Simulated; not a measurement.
A first try at a relaxed scan of one distance of H₄NSi, SMILES [NH][SiH3], using the program's Python interface.

`relaxed_scan_h4nsi.py`
```python
# -*- coding: utf-8 -*-
"""One bond of H4NSi held at set lengths while the rest relaxes."""

import dft
import numpy as np


def main():
    molecule = (
        dft.Crystal.molecule()
        .atom("N", (0.6011, -0.8801, 0.9439))
        .atom("Si", (-0.2233, 0.3478, -0.1007))
        .atom("H", (0.8817, -1.5732, 0.3079))
        .atom("H", (-1.239, -0.2997, -0.8566))
        .atom("H", (0.7869, 0.8743, -1.0711))
    )

    model = molecule.calculation().basis(gaussian="def2-SVP").functional("pbe0").spin("collinear", total=1)
    symbols = [site.symbol for site in molecule.cartesian_sites]
    pairs = [(0, 1), (0, 2), (1, 3), (1, 4)]
    print("held (A)   E (eV)        ", "  ".join(f"{symbols[i]}{i}-{symbols[j]}{j}" for i, j in pairs))
    for length in [1.31, 1.42, 1.54, 1.71, 1.92]:
        report = model.relax(constraints=[dft.DistanceConstraint((1, 3), at=length)], force_tolerance=0.02, max_steps=60).run(threads=1, backend="cpu").report
        xyz = np.array(report["positions_ang"])
        print(f"{length:6.2f} {report['free_energy_ev']:14.5f}  ", "  ".join(f"{np.linalg.norm(xyz[i] - xyz[j]):.3f}" for i, j in pairs))


if __name__ == "__main__":
    main()
```

```console
$ python relaxed_scan_h4nsi.py
held (A)   E (eV)         N0-Si1  N0-H2  Si1-H3  Si1-H4
Traceback (most recent call last):
  File "relaxed_scan_h4nsi.py", line 29, in <module>
    main()
    ~~~~^^
  File "relaxed_scan_h4nsi.py", line 23, in main
    report = model.relax(constraints=[dft.DistanceConstraint((1, 3), at=length)], force_tolerance=0.02, max_steps=60).run(threads=1, backend="cpu").report
             ~~~~~~~~~~~~~~~~~~~~~~~~~~~~~~~~~~~~~~~~~~~~~~~~~~~~~~~~~~~~~~~~~~~~~~~~~~~~~~~~~~~~~~~~~~~~~~~~~~~~~~~~~~~~~~~^^^^^^^^^^^^^^^^^^^^^^^^^^
  ...
dft.GaussianBasisError: a molecule whose nuclei and cores have a total charge of 24 cannot have a net charge of 0 together with 1 unpaired electrons
$ echo $?
1
```
(Library frames cut from the traceback.)

What is wrong, and how is it mended?

The fault: an atom is missing. The correction:

```diff
--- before
+++ after
@@ -15,2 +15,3 @@
         .atom("H", (0.7869, 0.8743, -1.0711))
+        .atom("H", (-0.7654, 1.4669, 0.7305))
     )
@@ -19,3 +20,3 @@
     symbols = [site.symbol for site in molecule.cartesian_sites]
-    pairs = [(0, 1), (0, 2), (1, 3), (1, 4)]
+    pairs = [(0, 1), (0, 2), (1, 3), (1, 4), (1, 5)]
     print("held (A)   E (eV)        ", "  ".join(f"{symbols[i]}{i}-{symbols[j]}{j}" for i, j in pairs))
```

After the fix:

`python relaxed_scan_h4nsi.py` gives:
```text
held (A)   E (eV)         N0-Si1  N0-H2  Si1-H3  Si1-H4  Si1-H5
DeckWarning: relax.constraints: the input's atoms, or those drawn, lie off the distances that are held; a relaxation that starts there is brought onto them ahead of its first SCF, by positions alone, an atom by 5.60e-2 Å at the most. With the symmetry detection on, the symmetry is detected on the input's atoms as so brought (as typed, where only the drawn atoms reach the distances), and notices that speak of the structure as typed mean those atoms
  1.31    -9421.58575   1.771  1.030  1.310  1.502  1.491
  1.42    -9421.94017   1.768  1.030  1.420  1.501  1.489
  1.54    -9421.98913   1.765  1.029  1.540  1.499  1.488
  1.71    -9421.72065   1.757  1.029  1.710  1.497  1.486
  1.92    -9421.15173   1.741  1.028  1.920  1.495  1.483
```
(Warnings from the package without file and line, repeats left out.)

Reading the output:
- Total energies depend on the basis set; only differences at equal settings carry meaning.
- The energies are electronic: no zero-point or thermal terms, and the basis set is short of its limit.
- The run takes the species as open-shell (spin multiplicity 2), which needn't be its ground state.
- The whole script took 52 s on 1 thread of Arm Neoverse V2, on a shared host, peak memory 0.19 GiB.
